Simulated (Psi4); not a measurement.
**CASSCF(7,7)/cc-pVDZ (density fitting, density fitting for correlation, nat orbs yes, sweep point 4) run of SiH2SF (SMILES F[SiH]S)**

What is the energy change on altering one bond length of SiH2SF at CASSCF(7,7)/cc-pVDZ (density fitting, density fitting for correlation, nat orbs yes, sweep point 4)? 

Program for the calculation: Psi4 1.11.

## (1) The structure to begin with

The species is SiH2SF (5 atoms), meant as a doublet with charge 0. SMILES: `F[SiH]S`. The coordinates come from a PBE0-D4/def2-TZVP relaxation. This is one conformer, not always the lowest.

Bond lengths: F1–Si2 1.603 Å, Si2–S3 2.122 Å, Si2–H4 1.489 Å, S3–H5 1.344 Å. Angles: F1–Si2–S3 112.5°, F1–Si2–H4 107.6°, S3–Si2–H4 105.3°, Si2–S3–H5 95.0°.

## (2) A single-point energy at CASSCF(7,7)/cc-pVDZ (density fitting, density fitting for correlation, nat orbs yes, sweep point 4)

The input, fh2ssi.in:

```
memory 1600 mb

molecule {
  0 2
  F     -1.242300    -0.527200     1.134200
  Si    -0.629400    -0.168000    -0.303300
  S      1.400700     0.438500    -0.191800
  H     -0.621800    -1.416500    -1.115500
  H      1.142700     1.599500     0.435000
  units angstrom
  symmetry c1
}

set {
  reference rohf
  puream true
  scf_type df
  restricted_docc [17]
  active [7]
  mcscf_type df
  mcscf_maxiter 80
  mcscf_r_convergence 0.0001
  mcscf_e_convergence 1e-06
  nat_orbs true
  maxiter 100
}

E, wfn = energy("casscf/cc-pVDZ", return_wfn=True)
print_variables()
```

Run with:

```console
$ psi4 -i fh2ssi.in -o fh2ssi.out -n 1
```

fh2ssi.out:

```text
[...]
  Running in c1 symmetry.
[...]
  Nuclear repulsion =  142.484404698713689
[...]
  Multiplicity = 2
[...]
  Nalpha       = 21
  Nbeta        = 20
[...]
    Number of basis functions: 60
[...]
   @DF-ROHF iter   1:  -787.04922683924542   -5.62730e-01   3.95157e-03 DIIS
[...]
   @DF-ROHF iter  12:  -787.10987111291024   -1.25056e-12   2.61322e-09 DIIS
[...]
    Orbital Energies [Eh]
    ---------------------
    Doubly Occupied:
       1A    -91.965381     2A    -68.862706     3A    -26.292888
       4A     -8.970797     5A     -6.652413     6A     -6.651332
       7A     -6.649262     8A     -6.204521     9A     -4.311259
      10A     -4.309660    11A     -4.308843    12A     -1.592719
      13A     -0.988363    14A     -0.754769    15A     -0.668365
      16A     -0.663474    17A     -0.618041    18A     -0.532194
      19A     -0.471003    20A     -0.403493
    Singly Occupied:
      21A     -0.152651
[...]
Warning: iopen=0,opentype!=closed. Making iopen=1
[...]
   @DF-MCSCF Final Energy: -787.158167472818263
[...]
   ==> Energetics <==
    SCF energy =         -787.109871112910241
    Total MCSCF energy = -787.158167472818263
[...]
 Multipole Moments:
 ------------------------------------------------------------------------------------
     Multipole            Electronic (a.u.)      Nuclear  (a.u.)        Total (a.u.)
 ------------------------------------------------------------------------------------
 L = 1.  Multiply by 2.5417464519 to convert [e a0] to [Debye]
 Dipole X            :         -1.6982936            1.6339078           -0.0643858
 Dipole Y            :         -0.2331356            0.6829969            0.4498613
 Dipole Z            :          1.4082636           -1.7951422           -0.3868786
 Magnitude           :                                                    0.5968214
[...]
```

Run time: 18 s. Hardware: 1 thread of Intel Xeon Platinum 8259CL at 2.50GHz (Skylake/Cascade Lake), shared host; peak memory 0.26 GiB.

## (3) The distorted shape

The input, input.inp:

```
memory 1.6 GB

molecule {
  0 2
  F     -1.648290    -0.648491     1.111902
  Si    -1.035390    -0.289291    -0.325598
  S      1.400700     0.438500    -0.191800
  H     -1.027790    -1.537791    -1.137798
  H      1.142700     1.599500     0.435000
  symmetry c1
}

set basis cc-pVDZ
set reference rohf
set puream true
set scf_type df
set restricted_docc [17]
set active [7]
set mcscf_type df
set mcscf_maxiter 80
set mcscf_r_convergence 0.0001
set mcscf_e_convergence 1e-06
set nat_orbs true
set maxiter 100

e, wfn = energy("casscf", return_wfn=True)
```

Run with:

```console
$ psi4 input.inp input.out -n 1
```

input.out:

```text
[...]
  Running in c1 symmetry.
[...]
  Nuclear repulsion =  129.663328185989968
[...]
  Multiplicity = 2
[...]
  Nalpha       = 21
  Nbeta        = 20
[...]
    Number of basis functions: 60
[...]
   @DF-ROHF iter   1:  -787.01078844438268   -8.67060e-01   4.20214e-03 DIIS
[...]
   @DF-ROHF iter  12:  -787.08186863312471   -1.73941e-11   9.88603e-09 DIIS
[...]
    Orbital Energies [Eh]
    ---------------------
    Doubly Occupied:
       1A    -91.958387     2A    -68.897595     3A    -26.314104
       4A     -8.957512     5A     -6.639173     6A     -6.637919
       7A     -6.635864     8A     -6.234338     9A     -4.340867
      10A     -4.338915    11A     -4.338362    12A     -1.611793
      13A     -0.935437    14A     -0.772583    15A     -0.685829
      16A     -0.679238    17A     -0.610051    18A     -0.521315
      19A     -0.424434    20A     -0.371471
    Singly Occupied:
      21A     -0.179130
[...]
Warning: iopen=0,opentype!=closed. Making iopen=1
[...]
   @DF-MCSCF Final Energy: -787.130992411493480
[...]
   ==> Energetics <==
    SCF energy =         -787.081868633124714
    Total MCSCF energy = -787.130992411493480
[...]
 Multipole Moments:
 ------------------------------------------------------------------------------------
     Multipole            Electronic (a.u.)      Nuclear  (a.u.)        Total (a.u.)
 ------------------------------------------------------------------------------------
 L = 1.  Multiply by 2.5417464519 to convert [e a0] to [Debye]
 Dipole X            :         -2.4002751            1.8631914           -0.5370837
 Dipole Y            :         -0.4978809            0.7514963            0.2536154
 Dipole Z            :          1.3287198           -1.7825494           -0.4538296
 Magnitude           :                                                    0.7474897
[...]
```

It took 15 s on 1 thread of Intel Xeon Platinum 8259CL at 2.50GHz (Skylake/Cascade Lake), shared host; peak memory 0.26 GiB.

## (4) Results

Level: CASSCF(7,7)/cc-pVDZ (density fitting, density fitting for correlation, nat orbs yes, sweep point 4).

```
                                                          quantity          value
                                         first shape: total energy  -787.15817 Eh
                   first shape: dipole moment (correlated density)         1.52 D
                                     distorted shape: total energy  -787.13099 Eh
               distorted shape: dipole moment (correlated density)         1.90 D
energy change with the Si2–S3 bond stretched from 2.122 to 2.546 Å       0.739 eV
```

In words: With the Si2–S3 bond stretched from 2.122 to 2.546 Å the energy rises by 0.74 eV (17.1 kcal/mol). The first shape isn't relaxed at this level, so the change isn't measured from a minimum.
